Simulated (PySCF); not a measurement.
How does the mean 15N shielding change from KT3/pcSseg-2 to PBE0/pcSseg-2?

PySCF (NMR shieldings with GIAOs, density fitting), isolated neutral molecules in closed-shell states, PBE0-D3(BJ)/def2-TZVP geometries kept fixed through all settings. KT3: no exact exchange; PBE0: 25 % exact exchange.

Mean 15N shielding (ppm):

```json
{"molecule": "c1cc[nH]c1", "KT3/pcSseg-2": "99.2", "PBE0/pcSseg-2": "93.6"}
{"molecule": "NCC(F)(F)F", "KT3/pcSseg-2": "235.7", "PBE0/pcSseg-2": "243.5"}
{"molecule": "C=CCC#N", "KT3/pcSseg-2": "-13.6", "PBE0/pcSseg-2": "-35.6"}
{"molecule": "C/C=C\\C#N", "KT3/pcSseg-2": "-37.7", "PBE0/pcSseg-2": "-59.6"}
{"molecule": "C/C=C/C#N", "KT3/pcSseg-2": "-26.3", "PBE0/pcSseg-2": "-48.6"}
{"molecule": "CN=[PH3]", "KT3/pcSseg-2": "240.4", "PBE0/pcSseg-2": "?"}
{"molecule": "[C-]#[N+]C1CC1", "KT3/pcSseg-2": "72.9", "PBE0/pcSseg-2": "61.8"}
{"molecule": "N#CC1CC1", "KT3/pcSseg-2": "-2.8", "PBE0/pcSseg-2": "-24.2"}
{"molecule": "[C-]#[N+]CC=C", "KT3/pcSseg-2": "83.9", "PBE0/pcSseg-2": "72.5"}
```

Question: Predict the missing value of `CN=[PH3]` from the other molecules.

Answer: The functional change moves the other 8 molecules by -13.5 ppm on average (standard deviation 10.7), which puts `CN=[PH3]` at 240.4 − 13.5 = 226.9 ppm. A straight line through the pairs, y = 1.116x − 19.45, gives 248.8 ppm. The run gave 255.4 ppm: the mean change misses by 28.5, the line by 6.6 ppm.

Question: Which of the two rules would one have trusted beforehand?

Answer: Leaving out each listed molecule in turn and predicting it from the rest, the mean change misses by 9.61 ppm on average and the line by 1.41; so the fitted line, and for `CN=[PH3]` it was the closer one.

Question: How even is the effect, and which conclusions about the order would change?

Answer: Among the 8 molecules with both values given it runs from -22.3 ppm for `C/C=C/C#N` to +7.8 ppm for `NCC(F)(F)F`; `CN=[PH3]` moves by +15.0 ppm, outside this range. The change is not of one sign for all. No pair among the 8 changes order.

The figures describe these molecules alone; neither level is taken as the truth.

Wall time of the runs with 9 to 10 atoms in the input: PBE0/pcSseg-2 NMR shielding (9 runs), 14 to 50 s each; KT3/pcSseg-2 NMR shielding (9 runs), 16 to 62 s each. They ran on 1 to 2 threads of various AMD EPYC, Arm Neoverse and Intel Xeon processors. Each time covers all that its run computed. The hosts were shared with other jobs.
